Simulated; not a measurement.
Below is the output of a Python script on the program through its Python package that makes a single point in a Gaussian basis of C6H2, SMILES C#CC#CC#C. Write a script that gives it. Level of theory: r2SCAN, cc-pVDZ basis, multiplicity 1.

```xyz
8

C     3.1427    0.9097    0.6724
C     2.0136    0.5829    0.4308
C     0.5646    0.1634    0.1208
C    -0.5646   -0.1634   -0.1208
C    -2.0136   -0.5829   -0.4308
C    -3.1427   -0.9097   -0.6724
H     4.1447    1.1998    0.8868
H    -4.1447   -1.1998   -0.8868
```

Output of `python run_energy.py`:
```text
crystal:
  periodic: [false, false, false]
  atoms:
    - { symbol: C, position_ang: [3.1427, 0.9097, 0.6724] }
    - { symbol: C, position_ang: [2.0136, 0.5829, 0.4308] }
    - { symbol: C, position_ang: [0.5646, 0.1634, 0.1208] }
    - { symbol: C, position_ang: [-0.5646, -0.1634, -0.1208] }
    - { symbol: C, position_ang: [-2.0136, -0.5829, -0.4308] }
    - { symbol: C, position_ang: [-3.1427, -0.9097, -0.6724] }
    - { symbol: H, position_ang: [4.1447, 1.1998, 0.8868] }
    - { symbol: H, position_ang: [-4.1447, -1.1998, -0.8868] }
basis:
  gaussian:
    orbitals: cc-pVDZ
hamiltonian:
  xc: r2scan
output:
  orbitals: {}

E = -6244.194856 eV = -229.4699285 Ha
converged: True  doubts: none
mean field: -229.4699285 Ha, <S^2> = 0.0000, stability: minimum
Alpha     -16.209 eV  occupation 2
Alpha     -14.948 eV  occupation 2
Alpha     -13.614 eV  occupation 2
Alpha     -13.100 eV  occupation 2
Alpha      -9.271 eV  occupation 2
Alpha      -9.271 eV  occupation 2
Alpha      -8.149 eV  occupation 2
Alpha      -8.149 eV  occupation 2
Alpha      -6.838 eV  occupation 2
Alpha      -6.838 eV  occupation 2
Alpha      -1.914 eV  occupation 0
Alpha      -1.914 eV  occupation 0
Alpha       0.692 eV  occupation 0
Alpha       0.692 eV  occupation 0
Alpha       1.286 eV  occupation 0
Alpha       2.365 eV  occupation 0
```

The script that was run (others could print the same):

`run_energy.py`:
```python
"""Single point of C6H2 in a Gaussian basis."""

from pathlib import Path

import dft as az

system = (
    az.Crystal.molecule()
    .atom("C", (3.1427, 0.9097, 0.6724))
    .atom("C", (2.0136, 0.5829, 0.4308))
    .atom("C", (0.5646, 0.1634, 0.1208))
    .atom("C", (-0.5646, -0.1634, -0.1208))
    .atom("C", (-2.0136, -0.5829, -0.4308))
    .atom("C", (-3.1427, -0.9097, -0.6724))
    .atom("H", (4.1447, 1.1998, 0.8868))
    .atom("H", (-4.1447, -1.1998, -0.8868))
)

base = (
    system.calculation()
    .basis(gaussian="cc-pVDZ")
    .functional("r2SCAN")
    .orbitals()
)
print(base.to_yaml())
out = base.run(threads=1, backend="cpu", runs_dir="out")
r = out.report

print(f"E = {r['free_energy_ev']:.6f} eV = {r['free_energy_ev'] / 27.211386246:.7f} Ha")
print("converged:", r["converged"], " doubts:", r["published_state_doubts"] or "none")

state = r["mean_field"]["state"]
print(f"mean field: {state['energy']['hartree']:.7f} Ha, <S^2> = {abs(state['spin_squared']):.4f}, stability: {state.get('stability', {}).get('kind')}")

lines = Path(r["orbitals_path"]).read_text().splitlines()
field_of = lambda key: [line.split("=")[1].strip() for line in lines if line.startswith(key)]
orbitals = [(27.211386 * float(e), s, float(n)) for e, s, n in zip(field_of("Ene="), field_of("Spin="), field_of("Occup="))]
homo = max(e for e, _, n in orbitals if n > 0.5)
lumo = min(e for e, _, n in orbitals if n < 0.5)
for e, spin, n in sorted(orbitals):
    if homo - 10 < e < lumo + 5:
        print(f"{spin:6s} {e:10.3f} eV  occupation {n:.0f}")
```

Caveats:
- Total energies depend on the basis set; only differences at equal settings carry meaning.
- The geometry is a force-field or estimated start, not a minimum of this method, and the basis set is short of its limit.
- Alpha marks a spatial orbital of a restricted run, filled by both spins.
- Levels such as HOMO and LUMO are orbital energies: with these approximate functionals they aren't the ionisation energy and electron affinity, and their gap isn't the fundamental gap.
- Hardware and time: 2.9 s on 1 thread of Intel(R) Xeon(R) Platinum 8375C CPU @ 2.90GHz (Ice Lake) (shared host), peak memory 0.2 GiB.

(Lines on the test bed's own set-up are left out of the output.)
